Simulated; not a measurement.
Basis-set extrapolation for C₈H₁₈ (`CC(C)C(C)C(C)C`) (PBE0-D4/def2-TZVP geometry, frozen core, the Gaussian-basis code of the program). Multiplicity 1, RHF reference.

```
                      def2-TZVPP   def2-QZVPP
                 HF  -313.537550  -313.552357
    MP2 correlation    -1.428801    -1.515671
CCSD(T) correlation    -1.577734      not run
```

Energies in hartree. Use E(X) = E(∞) + A·exp(−7.88·√X) for Hartree–Fock and E(X) = E(∞) + B·X^(−2.97) for correlation, with X = 3 and 4, and add CCSD(T) minus MP2 of the smaller set to the MP2 limit.

Q: What is the CCSD(T) energy at the basis-set limit?

A: HF limit: -313.552357 + (-0.014807) × 0.13774 = -313.55440. MP2 limit: -1.515671 + (-0.086870) × 0.74074 = -1.58002. Higher-order term: -1.577734 − (-1.428801) = -0.14893. Total: -315.28335 hartree, 105.5 kcal/mol below CCSD(T)/def2-TZVPP.

Wall times of runs on this molecule (26 atoms): PBE0-D4/def2-TZVPP single point, 4.5 s; CCSD(T)/def2-TZVPP single point, 27 s. They ran on one NVIDIA H100 GPU, with 6 threads (processor not recorded). Some GPUs were shared, and the program was a development build.
